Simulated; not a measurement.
Species: C₄H₁₂Si, net charge 0, singlet state. SMILES: CC(C)(C)[SiH3]
Structure (B3LYP-D3(BJ)/def2-TZVP minimum search):
```
C
C 1 1.5358
H 2 1.0923 1 111.73
H 2 1.0923 3 107.92 1 123.22
H 2 1.0951 3 107.55 4 115.76
C 1 1.5358 2 109.63 3 -59.29
H 6 1.0923 1 111.73 2 59.29
H 6 1.0923 7 107.92 1 -123.22
H 6 1.0951 7 107.55 8 -115.76
C 1 1.5358 2 109.63 3 -179.68
H 10 1.0923 1 111.73 2 -59.29
H 10 1.0923 11 107.92 1 123.22
H 10 1.0951 11 107.55 12 115.76
Si 1 1.8968 2 109.31 3 60.51
H 14 1.4846 1 110.36 2 -60.00
H 14 1.4846 15 108.57 1 121.07
H 14 1.4846 15 108.57 16 117.85
```
Charge 0, spin multiplicity 1.

B3LYP/6-31G* beside other levels, property by property. Conventions: atomisation electronic, to ground-state atoms; UHF or UKS for open shells; six Cartesian d functions in 6-31G* and its kin unless marked 5d; frozen cores in correlated levels; non-relativistic; no spin-orbit coupling; no dispersion term unless named. Basis-set limits of correlation are two-point, X^-3; Hartree-Fock from the larger set. The bracket is a focal-point correction in the basis named. Ab initio and DFT rows: single points at B3LYP-D3(BJ) geometries, with unscaled harmonic terms from B3LYP/6-31G* at its own minima, enthalpies of formation by atomisation with measured atoms.

Coupled cluster is a level with limits of its own, used here on species with T1 under 0.025 (0.045 for open shells) and stable references: (a) RI-MP2/CBS(cc-pV(T+d)Z,cc-pV(Q+d)Z)+[CCSD(T)-MP2]/cc-pV(D+d)Z; (b) RI-MP2/CBS(cc-pV(T+d)Z,cc-pV(Q+d)Z)+[CCSD(T)-MP2]/cc-pV(T+d)Z; (c) CCSD(T)/CBS(cc-pV(T+d)Z,cc-pV(Q+d)Z).

| property | B3LYP/6-31G* | HF/STO-3G | B3LYP/def2-TZVPD | PBE0/def2-TZVPD | to compare with |
|---|---|---|---|---|---|
| enthalpy of formation at 298 K (kcal/mol) | -6.2 | -1.9 | -4.1 | -12.9 | -18.9 coupled cluster (c) |
| atomisation energy (kcal/mol) | 1496.2 | 1491.8 | 1494.1 | 1502.9 | 1508.8 coupled cluster (c) |
| C-Si bond dissociation enthalpy at 298 K, to [SiH3] (SiH3) + C[C](C)C (kcal/mol) | 67.9 | 79.3 | 67.2 | 70.6 | 80.7 coupled cluster (a) |
| H-Si bond dissociation enthalpy at 298 K, to CC(C)(C)[SiH2] + H atom (kcal/mol) | 90.3 | 103.2 | 90.7 | 87.4 | 93.2 coupled cluster (b) |

As the rows show:
- enthalpy of formation at 298 K: B3LYP/6-31G* lies 12.7 kcal/mol above coupled cluster.
- atomisation energy: B3LYP/6-31G* lies 12.6 kcal/mol below coupled cluster.
- C-Si bond dissociation enthalpy at 298 K, to [SiH3] (SiH3) + C[C](C)C: B3LYP/6-31G* lies 12.8 kcal/mol below coupled cluster.
- H-Si bond dissociation enthalpy at 298 K, to CC(C)(C)[SiH2] + H atom: B3LYP/6-31G* lies 2.9 kcal/mol below coupled cluster.

The properties are those with a value to compare with, at most eight drawn at random. No case is left out for the size of its miss. Left out are saddle points of the reference geometry, anions that the best level run finds unbound, excited spin states, species near biochemistry, 298 K rows of species without real B3LYP wavenumbers, cases with under five habitual levels, runs that failed or that the program found above a lower state of the same kind, table entries that another table contradicts, and a share of species set aside by lot.
